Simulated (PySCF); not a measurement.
Isomers of C4H11P.

All values: CAM-B3LYP/def2-SVPD (PySCF) at GFN2-xTB geometries, gas phase, one conformer each. Core orbitals are frozen in the response; Δα² is half the sum of the squared differences of the principal polarisabilities.

(1) Rank by HOMO–LUMO gap, lowest first.
A. `[CH3:1][CH2:2][PH:3][CH2:4][CH3:5]` with C1–C2–P3–C4 169°, C2–P3–C4–C5 -168°
B. `CP(=C)(C)C`
C. tert-butylphosphine, `CC(C)(C)P`

## Answers

(1) B (7.41 eV), A (9.35 eV), C (9.55 eV).

All values together:

| SMILES | μ (D) | HOMO (eV) | LUMO (eV) | α (Å³) | Δα (Å³) |
| --- | --- | --- | --- | --- | --- |
| C=P(C)(C)C | 3.53 | -6.41 | 1.01 | 11.81 | 2.57 |
| CC(C)(C)P | 1.21 | -8.43 | 1.12 | 11.23 | 1.53 |
| CCPCC | 1.32 | -8.06 | 1.29 | 11.43 | 4.07 |
| CPC(C)C | 1.30 | -8.08 | 1.25 | 11.32 | 2.72 |

Conformers: `[CH3:1][CH2:2][PH:3][CH2:4][CH3:5]` with C1–C2–P3–C4 169°, C2–P3–C4–C5 -168°; `[CH3:1][PH:2][CH:3]([CH3:4])[CH3:5]` with C1–P2–C3–C4 75°.

Timing: 4 timed runs behind this (TDDFT CAM-B3LYP/def2-SVPD; inputs of 16 atoms) took 30 to 64 s of wall time each, on one thread (processor not recorded).
